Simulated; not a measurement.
## Zinc-blende MgS (metastable phase): smallest direct gap on the k points sampled by level of theory

No measured gap is given here.

```tsv
level (code)	value (eV)	cell (Å³/atom)
LDA	3.29	22.21
BLYP	3.71	22.21
PBEsol	3.40	22.21
r²SCAN	4.26	22.21
PBE0	5.32	22.21
r²SCAN0	5.71	22.21
r²SCANh	4.83	22.21
Hartree–Fock	10.75	23.58
G0W0@HSE06	5.81 ± 0.002	22.21
```

Computed values are for a static lattice.  The ± on the G0W0 value covers only the spread of its basis extrapolation and the last step in k mesh, not the error of the method. G0W0@HSE06: GW on a hybrid start was not checked against another program. Values are at the measured cell; Hartree–Fock at the level's own equilibrium cell. Cutoffs and k meshes differ between the levels. The program's density-functional and Hartree–Fock values are scalar-relativistic unless marked +SOC, with PAW data made under PBE.

The program is an electronic-structure code.
